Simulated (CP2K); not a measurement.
# BH2 (boron dihydride) at AM1

Aim: the vertical ionisation energy of BH2 (boron dihydride) at AM1, from 2 runs. 

The results are computed with CP2K 2026.2.

1 further run of the same task is left out (set aside as unsound or not needed).

**1. Starting point**

The species is BH2 (3 atoms), meant as a doublet with charge 0. As SMILES, `[BH2]`. The shape is that of a PBE0-D4/def2-TZVP optimisation.

Bond lengths: B1–H2 1.191 Å, B1–H3 1.191 Å. Angles: H2–B1–H3 129.4°.

**2. A single-point energy at AM1**

Input file qs.inp:

```
&force_eval
   method QS
   &dft
      charge 0
      multiplicity 2
      lsd T
      &qs
         method AM1
         eps_default 1.0E-10
         &se
            &coulomb
               cutoff [angstrom] 50
               rc_range [angstrom] 0
            &end coulomb
            &exchange
               cutoff [angstrom] 50
               rc_range [angstrom] 0
            &end exchange
         &end se
      &end qs
      &poisson
         periodic NONE
         poisson_solver ANALYTIC
      &end poisson
      &scf
         scf_guess ATOMIC
         eps_scf 1.0E-06
         max_scf 30
         &ot ON
            minimizer DIIS
            preconditioner FULL_ALL
         &end ot
         &outer_scf
            eps_scf 1.0E-06
            max_scf 10
         &end outer_scf
      &end scf
      &print
         &moments
            periodic F
            reference COM
            max_moment 1
         &end moments
         &mo_cubes
            nlumo 1
            nhomo -1
            write_cube F
         &end mo_cubes
         &hirshfeld OFF
         &end hirshfeld
      &end print
   &end dft
   &subsys
      &cell
         abc [angstrom] 12.8 13.9 12.7
         periodic NONE
      &end cell
      &coord
         B      0.265070    -0.167660     0.129730
         H      0.292070     1.014920     0.270850
         H     -0.557150    -0.847260    -0.400590
      &end coord
      &topology
         &center_coordinates
         &end center_coordinates
      &end topology
   &end subsys
&end force_eval
&global
   project_name qs
   run_type ENERGY
   print_level MEDIUM
&end global
```

Launch:

```sh
$ OMP_NUM_THREADS=1 cp2k.psmp -i qs.inp -o qs.out
```

The log of the run:

```text
CP2K| version string:                                       CP2K version 2026.2
 CP2K| Input file name                                                    qs.inp

 GLOBAL| Basis set file name                                           BASIS_SET
 GLOBAL| Potential file name                                           POTENTIAL
 GLOBAL| Coordinate file name                                      __STD_INPUT__
 GLOBAL| Method name                                                        CP2K
 GLOBAL| Project name                                                         qs
 GLOBAL| Run type                                                         ENERGY
 GLOBAL| FFT library                                                       FFTW3
 GLOBAL| Diagonalization library                                       ScaLAPACK
 GLOBAL| Global print level                                               MEDIUM
 GLOBAL| Total number of message passing processes                             1
 GLOBAL| Number of threads for this process                                    1
 GLOBAL| CPU model name                     Intel(R) Xeon(R) Processor @ 2.70GHz

 CELL| Volume [angstrom^3]:                                          2259.584000
 CELL| Vector a [angstrom]:      12.800     0.000     0.000   |a| =    12.800000
 CELL| Vector b [angstrom]:       0.000    13.900     0.000   |b| =    13.900000
 CELL| Vector c [angstrom]:       0.000     0.000    12.700   |c| =    12.700000
 CELL| Angle (b,c), alpha [degree]:                                    90.000000
 CELL| Angle (a,c), beta  [degree]:                                    90.000000
 CELL| Angle (a,b), gamma [degree]:                                    90.000000
 CELL| Numerically orthorhombic:                                             YES
 CELL| Periodicity                                                          NONE

 GENERATE|  Preliminary Number of Bonds generated:                             0
 GENERATE|  Achieved consistency in connectivity generation.

                                   2008 - 2015

 SEMIEMPIRICAL|                             Coulomb Integral cutoff/taper values
 SEMIEMPIRICAL| Cutoff [a.u.]                                             94.486
 SEMIEMPIRICAL| Taper  [a.u.]                                             94.486
 SEMIEMPIRICAL| Range  [a.u.]                                              0.000

 SEMIEMPIRICAL|                            Exchange Integral cutoff/taper values
 SEMIEMPIRICAL| Cutoff [a.u.]                                             94.486
 SEMIEMPIRICAL| Taper  [a.u.]                                             94.486
 SEMIEMPIRICAL| Range  [a.u.]                                              0.000

 ATOMIC KIND INFORMATION

  1. Atomic kind: B                                     Number of atoms:       1

     Orbital Basis Set                                              Boron_STO-6G

       Number of orbital shell sets:                                           2
       Number of orbital shells:                                               2
       Number of primitive Cartesian functions:                               12
       Number of Cartesian basis functions:                                    4
       Number of spherical basis functions:                                    4
       Norm type:                                                              2

     AE Potential information for                                          Boron
       Gaussian exponent of the core charge distribution:               2.974420
       Electronic configuration (s p d ...):                       2   1   0   0

  2. Atomic kind: H                                     Number of atoms:       2

     Orbital Basis Set                                           Hydrogen_STO-6G

       Number of orbital shell sets:                                           1
       Number of orbital shells:                                               1
       Number of primitive Cartesian functions:                                6
       Number of Cartesian basis functions:                                    1
       Number of spherical basis functions:                                    1
       Norm type:                                                              2

     AE Potential information for                                       Hydrogen
       Gaussian exponent of the core charge distribution:              12.500000
       Electronic configuration (s p d ...):                       1   0   0   0

 MOLECULE KIND INFORMATION

 All atoms are their own molecule, skipping detailed information

 TOTAL NUMBERS AND MAXIMUM NUMBERS

  Total number of            - Atomic kinds:                                   2
                             - Atoms:                                          3
                             - Shell sets:                                     4
                             - Shells:                                         4
                             - Primitive Cartesian functions:                 24
                             - Cartesian basis functions:                      6
                             - Spherical basis functions:                      6

  Maximum angular momentum of the orbital basis functions:                     1

 MODULE QUICKSTEP: ATOMIC COORDINATES IN ANGSTROM

   Atom Kind Element         X             Y             Z       Z(eff)     Mass
      1    1 B     5      6.797610      6.698510      6.544600   3.0000  10.8110
      2    2 H     1      6.824610      7.881090      6.685720   1.0000   1.0079
      3    2 H     1      5.975390      6.018910      6.014280   1.0000   1.0079

 SCF PARAMETERS         Density guess:                                    ATOMIC
                        --------------------------------------------------------
                        max_scf:                                              30
                        max_scf_history:                                       0
                        max_diis:                                              4
                        --------------------------------------------------------
                        eps_scf:                                        1.00E-06
                        eps_scf_history:                                0.00E+00
                        eps_diis:                                       0.00E+00
                        eps_eigval:                                     1.00E-05
                        --------------------------------------------------------
                        level_shift [a.u.]:                             0.000000
                        --------------------------------------------------------
                        Outer loop SCF in use
                        No variables optimised in outer loop
                        eps_scf                                         1.00E-06
                        max_scf                                               10
                        No outer loop optimization
                        step_size                                       5.00E-01

 PW_GRID| Information for grid number                                          1
 PW_GRID| Cutoff [a.u.]                                                      1.0
 PW_GRID| spherical cutoff:                                                   NO
 PW_GRID|   Bounds   1             -6       5                Points:          12
 PW_GRID|   Bounds   2             -6       5                Points:          12
 PW_GRID|   Bounds   3             -6       5                Points:          12
 PW_GRID| Volume element (a.u.^3)   8.824         Volume (a.u.^3)     15248.4289
 PW_GRID| Grid span                                                    FULLSPACE

 POISSON| Solver                                                        ANALYTIC
 POISSON| Periodicity                                                       NONE

 Extrapolation method: initial_guess

 Spin 1

 Number of electrons:                                                          3
 Number of occupied orbitals:                                                  3
 Number of molecular orbitals:                                                 3

 Spin 2

 Number of electrons:                                                          2
 Number of occupied orbitals:                                                  2
 Number of molecular orbitals:                                                 2

 Number of orbital functions:                                                  6
 Number of independent orbital functions:                                      6

 SCF WAVEFUNCTION OPTIMIZATION

  ----------------------------------- OT ---------------------------------------
  Minimizer      : DIIS                : direct inversion
                                         in the iterative subspace
                                         using   7 DIIS vectors
                                         safer DIIS on
  Preconditioner : FULL_ALL            : diagonalization, state selective
  Precond_solver : DEFAULT
  stepsize       :    0.15000000                  energy_gap     :    0.08000000
  eps_taylor     :   0.10000E-15                  max_taylor     :             4
  ----------------------------------- OT ---------------------------------------

  Step     Update method      Time    Convergence         Total energy    Change
  ------------------------------------------------------------------------------
     1 OT DIIS     0.15E+00    0.0     0.18885345        -2.5448242331 -2.54E+00
     2 OT DIIS     0.15E+00    0.0     0.16948778        -2.6966724073 -1.52E-01
     3 OT SD       0.15E+00    0.0     0.14651516        -2.9345702553 -2.38E-01
     4 OT SD       0.15E+00    0.0     0.14659270        -3.0323165044 -9.77E-02
     5 OT SD       0.15E+00    0.0     0.11248530        -3.1176158480 -8.53E-02
     6 OT DIIS     0.15E+00    0.0     0.08773057        -3.1668969293 -4.93E-02
     7 OT DIIS     0.15E+00    0.0     0.18063520        -3.1453818056  2.15E-02
     8 OT DIIS     0.15E+00    0.0     0.12575103        -3.1886161280 -4.32E-02
     9 OT DIIS     0.15E+00    0.0     0.07086595        -3.2245397310 -3.59E-02
    10 OT SD       0.15E+00    0.0     0.12652841        -3.1966164062  2.79E-02
    11 OT DIIS     0.15E+00    0.0     0.05130035        -3.2384409894 -4.18E-02
    12 OT DIIS     0.15E+00    0.0     0.07644803        -3.2434085942 -4.97E-03
    13 OT DIIS     0.15E+00    0.0     0.02973428        -3.2593582210 -1.59E-02
    14 OT DIIS     0.15E+00    0.0     0.03387964        -3.2582891985  1.07E-03
    15 OT DIIS     0.15E+00    0.0     0.02557831        -3.2585483299 -2.59E-04
    16 OT DIIS     0.15E+00    0.0     0.02322560        -3.2591220006 -5.74E-04
    17 OT DIIS     0.15E+00    0.0     0.02120514        -3.2604038540 -1.28E-03
    18 OT DIIS     0.15E+00    0.0     0.01781510        -3.2620171431 -1.61E-03
    19 OT DIIS     0.15E+00    0.0     0.01463305        -3.2628404380 -8.23E-04
    20 OT DIIS     0.15E+00    0.0     0.01149696        -3.2643955306 -1.56E-03
    21 OT DIIS     0.15E+00    0.0     0.00863929        -3.2657739280 -1.38E-03
    22 OT DIIS     0.15E+00    0.0     0.01359741        -3.2648826687  8.91E-04
    23 OT DIIS     0.15E+00    0.0     0.00794559        -3.2658008826 -9.18E-04
    24 OT SD       0.15E+00    0.1     0.00828423        -3.2660407288 -2.40E-04
    25 OT SD       0.15E+00    0.0     0.00905642        -3.2663582364 -3.18E-04
    26 OT SD       0.15E+00    0.0     0.01063106        -3.2667565094 -3.98E-04
    27 OT SD       0.15E+00    0.0     0.01296078        -3.2673185718 -5.62E-04
    28 OT SD       0.15E+00    0.0     0.01610594        -3.2681644821 -8.46E-04
    29 OT SD       0.15E+00    0.0     0.02014847        -3.2694772866 -1.31E-03
    30 OT SD       0.15E+00    0.0     0.02514543        -3.2715309773 -2.05E-03

  Leaving inner SCF loop after reaching    30 steps.

  Core-core repulsion energy [eV]:                             60.94871693398993
  Core Hamiltonian energy [eV]:                              -120.36651546938360
  Two-electron integral energy [eV]:                          -59.21017337315261
  Electronic energy [eV]:                                    -149.97160215595991

  Total energy [eV]:                                          -89.02288522196997

  Atomic reference energy [eV]:                                96.91334023920223
  Heat of formation [kcal/mol]:                               181.95822975684837

  outer SCF iter =    1 RMS gradient =   0.25E-01 energy =         -3.2715309773

  ----------------------------------- OT ---------------------------------------
  Minimizer      : DIIS                : direct inversion
                                         in the iterative subspace
                                         using   7 DIIS vectors
                                         safer DIIS on
  Preconditioner : FULL_ALL            : diagonalization, state selective
  Precond_solver : DEFAULT
  stepsize       :    0.15000000                  energy_gap     :    0.08000000
  eps_taylor     :   0.10000E-15                  max_taylor     :             4
  ----------------------------------- OT ---------------------------------------

  Step     Update method      Time    Convergence         Total energy    Change
  ------------------------------------------------------------------------------
     1 OT DIIS     0.15E+00    0.1     0.03829366        -3.2747136296 -3.18E-03
     2 OT SD       0.15E+00    0.0     0.05011645        -3.2823357864 -7.62E-03
     3 OT SD       0.15E+00    0.0     0.06380259        -3.2952279591 -1.29E-02
     4 OT SD       0.15E+00    0.0     0.07661784        -3.3155220457 -2.03E-02
     5 OT SD       0.15E+00    0.0     0.08360912        -3.3434179950 -2.79E-02
     6 OT SD       0.15E+00    0.1     0.07998672        -3.3745498878 -3.11E-02
     7 OT SD       0.15E+00    0.0     0.06635398        -3.4011398236 -2.66E-02
     8 OT SD       0.15E+00    0.0     0.04938970        -3.4184959192 -1.74E-02
     9 OT SD       0.15E+00    0.1     0.03523374        -3.4278867191 -9.39E-03
    10 OT DIIS     0.15E+00    0.1     0.02563996        -3.4326852850 -4.80E-03
    11 OT SD       0.15E+00    0.0     0.05834565        -3.4209666973  1.17E-02
    12 OT DIIS     0.15E+00    0.0     0.03730501        -3.4335847247 -1.26E-02
    13 OT DIIS     0.15E+00    0.0     0.02063853        -3.4398817149 -6.30E-03
    14 OT DIIS     0.15E+00    0.0     0.00277941        -3.4421013715 -2.22E-03
    15 OT DIIS     0.15E+00    0.0     0.00516671        -3.4420234862  7.79E-05
    16 OT DIIS     0.15E+00    0.0     0.00127670        -3.4421779919 -1.55E-04
    17 OT DIIS     0.15E+00    0.0     0.00314945        -3.4421249281  5.31E-05
    18 OT DIIS     0.15E+00    0.0     0.00264452        -3.4421504614 -2.55E-05
    19 OT DIIS     0.15E+00    0.0     0.00105959        -3.4421888020 -3.83E-05
    20 OT DIIS     0.15E+00    0.0     0.00019643        -3.4421973755 -8.57E-06
    21 OT DIIS     0.15E+00    0.0     0.00005358        -3.4421983180 -9.42E-07
    22 OT DIIS     0.15E+00    0.0     0.00004660        -3.4421983339 -1.59E-08
    23 OT DIIS     0.15E+00    0.0     0.00000927        -3.4421983782 -4.43E-08
    24 OT DIIS     0.15E+00    0.0     0.00000346        -3.4421983797 -1.46E-09
    25 OT DIIS     0.15E+00    0.0     0.00000252        -3.4421983798 -9.30E-11
    26 OT DIIS     0.15E+00    0.0     0.00000059        -3.4421983799 -9.78E-11

  *** SCF run converged in    26 steps ***

  Core-core repulsion energy [eV]:                             60.94871693398993
  Core Hamiltonian energy [eV]:                              -121.39393181154325
  Two-electron integral energy [eV]:                          -66.44353309639638
  Electronic energy [eV]:                                    -154.61569835974143

  Total energy [eV]:                                          -93.66698142575152

  Atomic reference energy [eV]:                                96.91334023920223
  Heat of formation [kcal/mol]:                                74.86281862845412

  outer SCF iter =    2 RMS gradient =   0.59E-06 energy =         -3.4421983799
  outer SCF loop converged in   2 iterations or   56 steps

 POPULATION ANALYSIS

 # Atom  Element  Kind  Atomic population (alpha,beta)   Net charge  Spin moment
      1     B        1           1.672870     1.037809     0.289320     0.635061
      2     H        2           0.663564     0.481095    -0.144660     0.182469
      3     H        2           0.663566     0.481095    -0.144661     0.182471
 # Total charge and spin         3.000000     2.000000    -0.000000

 SE_DIPOLE| Dipole type                                             non-periodic
 SE_DIPOLE| Moment [a.u.]          -0.00791929       0.00500699      -0.00387988
 SE_DIPOLE| Moment [Debye]         -0.02012882       0.01272651      -0.00986167
 SE_DIPOLE| Derivative [a.u.]       0.00000000       0.00000000       0.00000000

 *** WARNING in qs_scf_post_se.F:140 :: Printing of MO cube files not ***
 *** implemented for Semi-Empirical method.                           ***

 ENERGY| Total FORCE_EVAL ( QS ) energy [hartree]             -3.442198379895459

 MEMORY| Estimated peak process memory [MiB]                                 187

 -------------------------------------------------------------------------------
 ----                             MULTIGRID INFO                            ----
 -------------------------------------------------------------------------------
 total grid count     :           342              cutoff [a.u.]            1.00

 -------------------------------------------------------------------------------
 -                                                                             -
 -                                T I M I N G                                  -
 -                                                                             -
 -------------------------------------------------------------------------------
 SUBROUTINE                       CALLS  ASD         SELF TIME        TOTAL TIME
                                MAXIMUM       AVERAGE  MAXIMUM  AVERAGE  MAXIMUM
 CP2K                                 1  1.0    0.008    0.008    2.177    2.177
 qs_energies                          1  2.0    0.000    0.000    2.162    2.162
 scf_env_do_scf                       1  3.0    0.000    0.000    2.156    2.156
 scf_env_do_scf_inner_loop           56  4.0    0.008    0.008    2.114    2.114
 qs_scf_new_mos                      56  5.0    0.001    0.001    1.941    1.941
 qs_scf_loop_do_ot                   56  6.0    0.001    0.001    1.940    1.940
 ot_scf_mini                         56  7.0    0.003    0.003    1.864    1.864
 dbcsr_multiply_generic            2502 10.3    0.115    0.115    1.696    1.696
 ot_mini                             56  8.0    0.001    0.001    1.269    1.269
 qs_ot_get_derivative               112  9.0    0.002    0.002    1.014    1.014
 make_m2s                          5004 11.3    0.055    0.055    0.817    0.817
 qs_ot_get_derivative_diag           98 10.0    0.005    0.005    0.647    0.647
 make_images                       5004 12.3    0.094    0.094    0.517    0.517
 qs_ot_get_p                        116  7.9    0.001    0.001    0.442    0.442
 multiply_cannon                   2502 11.3    0.179    0.179    0.369    0.369
 -------------------------------------------------------------------------------

 -------------------------------------------------------------------------------
```

Wall time 3.6 s (1 thread of Intel Xeon at 2.70GHz, shared host); peak memory 0.18 GiB.

(Continued in part 2 of 2.)
